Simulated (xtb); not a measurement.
**P4 (SMILES P12P3P1P23) at GFN2-xTB (hess scc accuracy 0.005)**

Wanted: the harmonic vibrations of P4. 

The calculation is run with xtb 6.7.1 later snapshot.

6 further runs of the same task are left out: 6 set aside as unsound or not needed.

## 1. The system as given

P4: 4 atoms, total charge 0, spin state singlet. As SMILES, `P12P3P1P23`. The shape was relaxed beforehand at GFN2-xTB.

Bond lengths: P1–P2 2.185 Å, P1–P3 2.185 Å, P2–P3 2.185 Å, P1–P4 2.185 Å, P2–P4 2.185 Å, P3–P4 2.185 Å. Some angles: P1–P2–P3 60.0°, P1–P2–P4 60.0°, P3–P2–P4 60.0°, P2–P1–P3 60.0°, P2–P1–P4 60.0°, P3–P1–P4 60.0°, P1–P3–P2 60.0°, P1–P3–P4 60.0°, P2–P3–P4 60.0°, P1–P4–P2 60.0°.

## 2. Vibrational wavenumbers at GFN2-xTB (hess scc accuracy 0.005)

Input file input.inp:

```
$hess
   sccacc=0.005
$end
```

Input file geom.xyz:

```xyz
4
start
P     -0.72508000    -0.10003800     1.11986500
P      1.29538200     0.10985300     0.31582100
P     -0.18506700    -1.09216400    -0.75011400
P     -0.38523500     1.08234900    -0.68547200
```

Command:

```
$ xtb --hess -c 0 --uhf 0 -I input.inp --gfn 2 -- geom.xyz > run.log 2> xtb.err
```

The log of the run:

```text
* xtb version 6.7.1
[...]
          :  # basis functions                  40          :
[...]
          :  # electrons                        20          :
[...]
          :  Hamiltonian                  GFN2-xTB          :
[...]
          :  net charge                          0          :
          :  unpaired electrons                  0          :
[...]
   *** convergence criteria satisfied after 9 iterations ***
[...]
         ::                     SUMMARY                     ::
         :::::::::::::::::::::::::::::::::::::::::::::::::::::
         :: total energy             -10.102410938482 Eh    ::
         :: gradient norm              0.000004641878 Eh/a0 ::
         :: HOMO-LUMO gap              3.520281132126 eV    ::
         ::.................................................::
         :: SCC energy               -10.140901382678 Eh    ::
         :: -> isotropic ES            0.001778305854 Eh    ::
         :: -> anisotropic ES          0.001797118324 Eh    ::
         :: -> anisotropic XC          0.001630284616 Eh    ::
         :: -> dispersion             -0.005698605569 Eh    ::
         :: repulsion energy           0.038490444197 Eh    ::
         :: add. restraining           0.000000000000 Eh    ::
         :: total charge               0.000000000000 e     ::
         :::::::::::::::::::::::::::::::::::::::::::::::::::::
[...]
        10        2.0000           -0.4102472             -11.1634 (HOMO)
        11                         -0.2808793              -7.6431 (LUMO)
[...]
     #   Z          covCN         q      C6AA      α(0)
     1  15          2.933    -0.000   160.279    22.746
     2  15          2.933     0.000   160.279    22.746
     3  15          2.933    -0.000   160.280    22.746
     4  15          2.933    -0.000   160.279    22.746
[...]
     #   Z sym  total        # sym  WBO       # sym  WBO       # sym  WBO
 ---------------------------------------------------------------------------
     1  15      3.402 --     3      1.134     4      1.134     2      1.134
     2  15      3.402 --     3      1.134     1      1.134     4      1.134
     3  15      3.402 --     1      1.134     4      1.134     2      1.134
     4  15      3.402 --     3      1.134     1      1.134     2      1.134
 ---------------------------------------------------------------------------
[...]
molecular dipole:
                 x           y           z       tot (Debye)
 q only:        0.000       0.000       0.000
   full:        0.000       0.000       0.000       0.000
molecular quadrupole (traceless):
[...]
 projected vibrational frequencies (cm⁻¹)
eigval :       -0.00    -0.00    -0.00     0.00     0.00     0.00
eigval :      353.74   353.75   464.17   464.17   464.17   683.21
 reduced masses (amu)
    1:     30.97    2:     30.97    3:     30.97    4:     30.97    5:     30.97    6:     30.97
    7:     30.97    8:     30.97    9:     30.97   10:     30.97   11:     30.97   12:     30.97
 IR intensities (km·mol⁻¹)
    1:      0.00    2:      0.00    3:      0.00    4:      0.00    5:      0.00    6:      0.00
    7:      0.00    8:      0.00    9:      6.00   10:      6.00   11:      6.00   12:      0.00
[...]
         ::                  THERMODYNAMIC                  ::
         :::::::::::::::::::::::::::::::::::::::::::::::::::::
         :: total free energy         -10.122440789501 Eh   ::
         ::.................................................::
         :: total energy              -10.102410938482 Eh   ::
         :: zero point energy           0.006340624975 Eh   ::
         :: G(RRHO) w/o ZPVE           -0.026370475994 Eh   ::
         :: G(RRHO) contrib.           -0.020029851019 Eh   ::
         :::::::::::::::::::::::::::::::::::::::::::::::::::::
[...]
          | TOTAL ENERGY              -10.102410938482 Eh   |
          | TOTAL ENTHALPY            -10.090703682526 Eh   |
          | TOTAL FREE ENERGY         -10.122440789501 Eh   |
          | GRADIENT NORM               0.000004623142 Eh/α |
[...]
```

Standard error:

```text
normal termination of xtb
```

It took 0.13 s on 1 thread of Arm Neoverse V2, shared host.

## 3. Results

Level: GFN2-xTB (hess scc accuracy 0.005).

```
                      quantity          value
                  total energy   -10.10241 Eh
                 dipole moment         0.00 D
                   HOMO energy      -11.16 eV
                   LUMO energy       -7.64 eV
                 HOMO–LUMO gap        3.52 eV
             dispersion energy  -14.96 kJ/mol
mean polarisability (D4 model)     91.0 bohr³
    lowest harmonic wavenumber       354 cm⁻¹
   highest harmonic wavenumber       683 cm⁻¹
             zero-point energy    16.6 kJ/mol
```

**Reading.** All 6 modes are real, so the shape is a minimum at this level.
